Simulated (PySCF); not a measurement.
Lewis adducts of B(CH3)3. Gas-phase values, no solvent. One relaxed conformer stands for each flexible species; it need not be the lowest. Strings in code marks are SMILES.

Delta-SCF ions had no search for a lower state. Excitations are Tamm–Dancoff values on a coarser integration grid. The basis has no diffuse functions, so Rydberg states are missing or too high.

A: adduct with CH3CN ([B(CH3)3(CH3CN)])
B: adduct with NCH
C: free Lewis acid
D: free base H2S (`S`)
E: free base pyridine (`c1ccncc1`)
F: free base CH3CN (`N#CC`)

Question: Order them by LUMO (lowest first) at the level PBE-D3(BJ)/def2-TZVP // B3LYP-D3(BJ)/def2-SVP in PySCF 2.14.0.

Answer: B (-2.06 eV), E (-1.80 eV), A (-1.43 eV), C (-1.17 eV), D (-0.50 eV), F (-0.28 eV)
